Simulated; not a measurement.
The gradient vanishes at this geometry of [hydrogen peroxide]+.

```xyz
4

O     -0.5603    -0.1179     0.2484
O      0.5603     0.1179    -0.2484
H     -1.2193     0.0511    -0.4478
H      1.2193    -0.0511     0.4478
```
Charge +1, spin multiplicity 2.

Problem. Minimum or saddle, according to Hartree-Fock/def2-TZVP, unrestricted as run?

Solution. Minimum. Vibrational wavenumbers (cm⁻¹): 968, 1431, 1562, 1727, 3705, 3756. At this point <S²> = 0.77.
